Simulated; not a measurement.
# Molecular dynamics of CH$_{5}$B

Input:

```yaml
crystal:
  periodic: [false, false, false]
  atoms:
    - { symbol: B, position_ang: [0.000142, -0.015838, 0.020029] }
    - { symbol: C, position_ang: [-0.010531, -0.068731, 1.575901] }
    - { symbol: H, position_ang: [-0.965022, -0.378491, 2.028752] }
    - { symbol: H, position_ang: [0.827869, -0.616021, 2.033644] }
    - { symbol: H, position_ang: [0.129523, 0.997869, 1.865423] }
    - { symbol: H, position_ang: [1.035967, -0.098873, -0.599132] }
    - { symbol: H, position_ang: [-1.017949, 0.180085, -0.603118] }
basis:
  gaussian: { orbitals: def2-SVP }
hamiltonian:
  xc: b3lyp
md:
  timestep: 0.5
  n_steps: 100
  ensemble: nve
  temperature: 200.0
  initial_velocities: maxwell_boltzmann
  seed: 11524
  masses: [{ species: H, mass: 2.014 }]
```

Command:

```bash
$ dft run input.yaml --threads 1 --pin off --max-ram 2048MiB --backend cpu --events-out ev --progress --plain --runs-dir out
```

It starts from a relaxed structure.

Output, in part (one step line in 2, the closing report, with atoms numbered from 0):

```
md step     0: t =     0.00 fs  T =   200.0 K  F+E_penalty+E_count = -1793.15546919 eV  E_kin = 0.129260 eV  conserved = -1793.02620919 eV  (20 SCF iters)
md step     2: t =     1.00 fs  T =   190.4 K  F+E_penalty+E_count = -1793.14923602 eV  E_kin = 0.123069 eV  conserved = -1793.02616698 eV  (20 SCF iters)
md step     4: t =     2.00 fs  T =   165.7 K  F+E_penalty+E_count = -1793.13312915 eV  E_kin = 0.107063 eV  conserved = -1793.02606655 eV  (20 SCF iters)
md step     6: t =     3.00 fs  T =   135.1 K  F+E_penalty+E_count = -1793.11329505 eV  E_kin = 0.087333 eV  conserved = -1793.02596172 eV  (20 SCF iters)
md step     8: t =     4.00 fs  T =   108.7 K  F+E_penalty+E_count = -1793.09617424 eV  E_kin = 0.070269 eV  conserved = -1793.02590493 eV  (19 SCF iters)
md step    10: t =     5.00 fs  T =    91.9 K  F+E_penalty+E_count = -1793.08529147 eV  E_kin = 0.059373 eV  conserved = -1793.02591816 eV  (20 SCF iters)
md step    12: t =     6.00 fs  T =    83.5 K  F+E_penalty+E_count = -1793.07991501 eV  E_kin = 0.053934 eV  conserved = -1793.02598082 eV  (20 SCF iters)
md step    14: t =     7.00 fs  T =    77.8 K  F+E_penalty+E_count = -1793.07631161 eV  E_kin = 0.050269 eV  conserved = -1793.02604282 eV  (20 SCF iters)
md step    16: t =     8.00 fs  T =    69.2 K  F+E_penalty+E_count = -1793.07078360 eV  E_kin = 0.044727 eV  conserved = -1793.02605615 eV  (20 SCF iters)
md step    18: t =     9.00 fs  T =    56.6 K  F+E_penalty+E_count = -1793.06257352 eV  E_kin = 0.036567 eV  conserved = -1793.02600632 eV  (20 SCF iters)
md step    20: t =    10.00 fs  T =    44.5 K  F+E_penalty+E_count = -1793.05470916 eV  E_kin = 0.028784 eV  conserved = -1793.02592528 eV  (22 SCF iters)
md step    22: t =    11.00 fs  T =    40.5 K  F+E_penalty+E_count = -1793.05206405 eV  E_kin = 0.026193 eV  conserved = -1793.02587072 eV  (20 SCF iters)
md step    24: t =    12.00 fs  T =    49.6 K  F+E_penalty+E_count = -1793.05791290 eV  E_kin = 0.032031 eV  conserved = -1793.02588158 eV  (20 SCF iters)
md step    26: t =    13.00 fs  T =    70.6 K  F+E_penalty+E_count = -1793.07160795 eV  E_kin = 0.045659 eV  conserved = -1793.02594851 eV  (20 SCF iters)
md step    28: t =    14.00 fs  T =    97.5 K  F+E_penalty+E_count = -1793.08907193 eV  E_kin = 0.063043 eV  conserved = -1793.02602881 eV  (20 SCF iters)
md step    30: t =    15.00 fs  T =   122.6 K  F+E_penalty+E_count = -1793.10531415 eV  E_kin = 0.079231 eV  conserved = -1793.02608353 eV  (19 SCF iters)
md step    32: t =    16.00 fs  T =   140.4 K  F+E_penalty+E_count = -1793.11682724 eV  E_kin = 0.090728 eV  conserved = -1793.02609912 eV  (20 SCF iters)
md step    34: t =    17.00 fs  T =   149.2 K  F+E_penalty+E_count = -1793.12251098 eV  E_kin = 0.096427 eV  conserved = -1793.02608445 eV  (20 SCF iters)
md step    36: t =    18.00 fs  T =   150.3 K  F+E_penalty+E_count = -1793.12319396 eV  E_kin = 0.097136 eV  conserved = -1793.02605770 eV  (20 SCF iters)
md step    38: t =    19.00 fs  T =   146.2 K  F+E_penalty+E_count = -1793.12051739 eV  E_kin = 0.094482 eV  conserved = -1793.02603518 eV  (20 SCF iters)
md step    40: t =    20.00 fs  T =   139.1 K  F+E_penalty+E_count = -1793.11589547 eV  E_kin = 0.089870 eV  conserved = -1793.02602557 eV  (20 SCF iters)
md step    42: t =    21.00 fs  T =   129.9 K  F+E_penalty+E_count = -1793.10995833 eV  E_kin = 0.083930 eV  conserved = -1793.02602791 eV  (20 SCF iters)
md step    44: t =    22.00 fs  T =   118.5 K  F+E_penalty+E_count = -1793.10262643 eV  E_kin = 0.076595 eV  conserved = -1793.02603162 eV  (20 SCF iters)
md step    46: t =    23.00 fs  T =   104.8 K  F+E_penalty+E_count = -1793.09377928 eV  E_kin = 0.067758 eV  conserved = -1793.02602162 eV  (20 SCF iters)
md step    48: t =    24.00 fs  T =    90.0 K  F+E_penalty+E_count = -1793.08414306 eV  E_kin = 0.058151 eV  conserved = -1793.02599172 eV  (20 SCF iters)
md step    50: t =    25.00 fs  T =    76.8 K  F+E_penalty+E_count = -1793.07558848 eV  E_kin = 0.049632 eV  conserved = -1793.02595648 eV  (20 SCF iters)
md step    52: t =    26.00 fs  T =    68.5 K  F+E_penalty+E_count = -1793.07022475 eV  E_kin = 0.044282 eV  conserved = -1793.02594230 eV  (20 SCF iters)
md step    54: t =    27.00 fs  T =    66.4 K  F+E_penalty+E_count = -1793.06886927 eV  E_kin = 0.042909 eV  conserved = -1793.02596041 eV  (20 SCF iters)
md step    56: t =    28.00 fs  T =    68.7 K  F+E_penalty+E_count = -1793.07042156 eV  E_kin = 0.044428 eV  conserved = -1793.02599323 eV  (20 SCF iters)
md step    58: t =    29.00 fs  T =    72.5 K  F+E_penalty+E_count = -1793.07289744 eV  E_kin = 0.046886 eV  conserved = -1793.02601133 eV  (20 SCF iters)
md step    60: t =    30.00 fs  T =    76.1 K  F+E_penalty+E_count = -1793.07516495 eV  E_kin = 0.049165 eV  conserved = -1793.02600037 eV  (20 SCF iters)
md step    62: t =    31.00 fs  T =    80.2 K  F+E_penalty+E_count = -1793.07781761 eV  E_kin = 0.051846 eV  conserved = -1793.02597147 eV  (20 SCF iters)
md step    64: t =    32.00 fs  T =    87.5 K  F+E_penalty+E_count = -1793.08252769 eV  E_kin = 0.056576 eV  conserved = -1793.02595147 eV  (21 SCF iters)
md step    66: t =    33.00 fs  T =    99.8 K  F+E_penalty+E_count = -1793.09043810 eV  E_kin = 0.064474 eV  conserved = -1793.02596365 eV  (20 SCF iters)
md step    68: t =    34.00 fs  T =   115.7 K  F+E_penalty+E_count = -1793.10075880 eV  E_kin = 0.074748 eV  conserved = -1793.02601121 eV  (20 SCF iters)
md step    70: t =    35.00 fs  T =   130.8 K  F+E_penalty+E_count = -1793.11058191 eV  E_kin = 0.084509 eV  conserved = -1793.02607282 eV  (20 SCF iters)
md step    72: t =    36.00 fs  T =   139.4 K  F+E_penalty+E_count = -1793.11618717 eV  E_kin = 0.090074 eV  conserved = -1793.02611333 eV  (20 SCF iters)
md step    74: t =    37.00 fs  T =   137.8 K  F+E_penalty+E_count = -1793.11517309 eV  E_kin = 0.089068 eV  conserved = -1793.02610463 eV  (20 SCF iters)
md step    76: t =    38.00 fs  T =   127.0 K  F+E_penalty+E_count = -1793.10814435 eV  E_kin = 0.082099 eV  conserved = -1793.02604519 eV  (20 SCF iters)
md step    78: t =    39.00 fs  T =   112.6 K  F+E_penalty+E_count = -1793.09876364 eV  E_kin = 0.072797 eV  conserved = -1793.02596648 eV  (20 SCF iters)
md step    80: t =    40.00 fs  T =   102.0 K  F+E_penalty+E_count = -1793.09181859 eV  E_kin = 0.065902 eV  conserved = -1793.02591687 eV  (20 SCF iters)
md step    82: t =    41.00 fs  T =    99.6 K  F+E_penalty+E_count = -1793.09031577 eV  E_kin = 0.064388 eV  conserved = -1793.02592797 eV  (20 SCF iters)
md step    84: t =    42.00 fs  T =   104.6 K  F+E_penalty+E_count = -1793.09360077 eV  E_kin = 0.067611 eV  conserved = -1793.02598955 eV  (20 SCF iters)
md step    86: t =    43.00 fs  T =   111.3 K  F+E_penalty+E_count = -1793.09795903 eV  E_kin = 0.071901 eV  conserved = -1793.02605786 eV  (21 SCF iters)
md step    88: t =    44.00 fs  T =   113.2 K  F+E_penalty+E_count = -1793.09922407 eV  E_kin = 0.073135 eV  conserved = -1793.02608909 eV  (21 SCF iters)
md step    90: t =    45.00 fs  T =   107.3 K  F+E_penalty+E_count = -1793.09544636 eV  E_kin = 0.069380 eV  conserved = -1793.02606682 eV  (21 SCF iters)
md step    92: t =    46.00 fs  T =    95.8 K  F+E_penalty+E_count = -1793.08794537 eV  E_kin = 0.061939 eV  conserved = -1793.02600685 eV  (20 SCF iters)
md step    94: t =    47.00 fs  T =    84.2 K  F+E_penalty+E_count = -1793.08037645 eV  E_kin = 0.054432 eV  conserved = -1793.02594466 eV  (20 SCF iters)
md step    96: t =    48.00 fs  T =    78.4 K  F+E_penalty+E_count = -1793.07655403 eV  E_kin = 0.050639 eV  conserved = -1793.02591540 eV  (20 SCF iters)
md step    98: t =    49.00 fs  T =    81.0 K  F+E_penalty+E_count = -1793.07827281 eV  E_kin = 0.052337 eV  conserved = -1793.02593600 eV  (20 SCF iters)
md step   100: t =    50.00 fs  T =    90.2 K  F+E_penalty+E_count = -1793.08428082 eV  E_kin = 0.058285 eV  conserved = -1793.02599560 eV  (21 SCF iters)
Total energy: -1793.08448162 eV, -65.8946393034 hartree
Atom 0 at     0.008735    -0.010122     0.017640 Å, force    -0.131529    -0.097744    -0.236446 eV/Å
Atom 1 at    -0.010909    -0.045901     1.565074 Å, force     0.246654    -0.753457     0.560301 eV/Å
Atom 2 at    -0.925736    -0.517345     2.004144 Å, force     0.325842     0.220066    -0.280951 eV/Å
Atom 3 at     0.891608    -0.556325     1.965036 Å, force    -0.327829     0.245440     0.156309 eV/Å
Atom 4 at    -0.020943     0.991596     1.939034 Å, force     0.036465     0.200371     0.044574 eV/Å
Atom 5 at     1.047235    -0.334276    -0.565280 Å, force    -0.621383     0.278404    -0.038892 eV/Å
Atom 6 at    -1.025645     0.334084    -0.539977 Å, force     0.471780    -0.093080    -0.204895 eV/Å
Dipole moment:    -0.009798     0.020978     0.154025 e Å
```

The run went to its last step. The conserved energy stayed within 0.049 meV per atom of its start (net change 0.03 meV per atom), so the integration is sound. A run of 0.05 ps of so small a system gives no equilibrium averages.

The same pairs are bonded in the first frame and the last. Pairs count as bonded within 1.25 times the sum of covalent radii (0.12 Å more for H–H).

Last frame:

```xyz
7
Properties=species:S:1:pos:R:3
B 0.009 -0.010 0.018
C -0.011 -0.046 1.565
H -0.926 -0.517 2.004
H 0.892 -0.556 1.965
H -0.021 0.992 1.939
H 1.047 -0.334 -0.565
H -1.026 0.334 -0.540
```

Run time: 39 s on 1 thread of AMD EPYC 9R45 96-Core Processor (Zen 5), on a shared host, peak memory 0.11 GiB.
